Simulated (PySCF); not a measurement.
**Calibrating a computed proton affinity (−ΔH)**

Level of theory: ωB97X-D3(BJ)/def2-TZVP single points in PySCF, grid level 2; every species was optimised with PBE0-D3(BJ)/def2-SVP. Thermal corrections: PBE0-D3(BJ)/def2-SVP frequencies, unscaled, ideal gas at 298.15 K and 1 bar, quasi-RRHO entropy.

```tsv
molecule	computed / kJ/mol	measured / kJ/mol
oxirane, `C1CO1` (C2H4O)	776	774
1-propanol, `CCCO` (C3H8O)	791	787
`CC(C)(C)O` (C4H10O)	823	803
ethylene carbonate, `O=C1OCCO1` (C3H4O3)	826	814
`CC(C)=O` (C3H6O)	828	812
methyl acetate, `COC(C)=O` (C3H6O2)	832	822
methyl vinyl ketone, `C=CC(C)=O` (C4H6O)	847	?
ethyl vinyl ether, `C=COCC` (C4H8O)	880	870
```

**Question.** Fit a straight line to the complete rows and predict the measured value of methyl vinyl ketone, `C=CC(C)=O` (C4H6O).

**Answer.** measured = 65.1 + 0.908·computed (7 points, rms 5 kJ/mol, correlation 0.984). At 847 this gives 834 kJ/mol; the measured value is 835 kJ/mol, so the fit is off by 1.

Measured values: NIST Chemistry WebBook, evaluated or the median of agreeing entries.

(methyl vinyl ketone) Structures, frequencies and single points took 7.5 min of wall time on 1 thread of Intel Xeon Platinum 8559C (shared host), launched as `OMP_NUM_THREADS=1 python redox_run.py task.json out`.
